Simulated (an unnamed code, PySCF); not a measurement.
Complex: H2O (SMILES O) (first 3 atoms) with ClF (SMILES FCl); geometry from B3LYP-D3(BJ)/def2-TZVP, rigid monomers moved along the line of their centres of mass till O1···Cl5 is 2.20 Å.
(charge 0, multiplicity 1):
```xyz
5

O     -0.3291     0.4642     0.0271
H     -0.7149    -0.3333    -0.3545
H      0.5468     0.5502    -0.3677
F      0.3490    -0.4496     3.7302
Cl     0.0457    -0.0398     2.1399
```

Interaction energies are E(AB) − E(A) − E(B) at the monomers' geometry in the complex; basis-set methods are counterpoise corrected. Rows marked so take none.

Correlated levels freeze the cores. CBS: X⁻³ extrapolation of the correlation energy, Hartree–Fock from the larger set. Rows in 3-21G, 6-311+G**, 6-31G*, STO-3G carry no dispersion term and start afresh at each structure (6-31G* with six Cartesian d functions). MP2/6-31G* freezes PySCF's default core.

The values were computed with the unnamed code (Gaussian orbitals); PySCF for 3-21G rows, 6-311+G** rows, 6-31G* rows, STO-3G rows, the dispersion terms. Values without a source in brackets are computed.

Other levels give for the interaction energy: PBE/def2-TZVPPD -297.6; B3LYP/def2-TZVPPD -163.7; B3LYP-D3(BJ)/def2-TZVPPD -215.2; wB97M-V/def2-TZVPPD -169.8; MP2/CBS(aug-cc-pV(T+d)Z, aug-cc-pV(Q+d)Z) + ΔCCSD(T)/aug-cc-pV(T+d)Z -132.7 meV.

Common cheap choices:

```json
[
 {"level": "HF/STO-3G (no counterpoise)", "interaction energy (meV)": "508.2", "less -132.7 (MP2/CBS(aug-cc-pV(T+d)Z, aug-cc-pV(Q+d)Z) + ΔCCSD(T)/aug-cc-pV(T+d)Z)": "640.9"},
 {"level": "HF/3-21G (no counterpoise)", "interaction energy (meV)": "-111.3", "less -132.7 (MP2/CBS(aug-cc-pV(T+d)Z, aug-cc-pV(Q+d)Z) + ΔCCSD(T)/aug-cc-pV(T+d)Z)": "21.4"},
 {"level": "B3LYP/3-21G (no counterpoise)", "interaction energy (meV)": "-460.0", "less -132.7 (MP2/CBS(aug-cc-pV(T+d)Z, aug-cc-pV(Q+d)Z) + ΔCCSD(T)/aug-cc-pV(T+d)Z)": "-327.3"},
 {"level": "B3LYP/6-31G*", "interaction energy (meV)": "-168.1", "less -132.7 (MP2/CBS(aug-cc-pV(T+d)Z, aug-cc-pV(Q+d)Z) + ΔCCSD(T)/aug-cc-pV(T+d)Z)": "-35.4"},
 {"level": "B3LYP/6-31G* (no counterpoise)", "interaction energy (meV)": "-278.5", "less -132.7 (MP2/CBS(aug-cc-pV(T+d)Z, aug-cc-pV(Q+d)Z) + ΔCCSD(T)/aug-cc-pV(T+d)Z)": "-145.8"},
 {"level": "B3LYP/6-311+G** (no counterpoise)", "interaction energy (meV)": "-177.4", "less -132.7 (MP2/CBS(aug-cc-pV(T+d)Z, aug-cc-pV(Q+d)Z) + ΔCCSD(T)/aug-cc-pV(T+d)Z)": "-44.7"},
 {"level": "M06-2X/6-31G* (no counterpoise)", "interaction energy (meV)": "-247.7", "less -132.7 (MP2/CBS(aug-cc-pV(T+d)Z, aug-cc-pV(Q+d)Z) + ΔCCSD(T)/aug-cc-pV(T+d)Z)": "-115.1"},
 {"level": "MP2/6-31G* (no counterpoise)", "interaction energy (meV)": "-159.2", "less -132.7 (MP2/CBS(aug-cc-pV(T+d)Z, aug-cc-pV(Q+d)Z) + ΔCCSD(T)/aug-cc-pV(T+d)Z)": "-26.5"}
]
```

The unnamed code is a first-principles code.
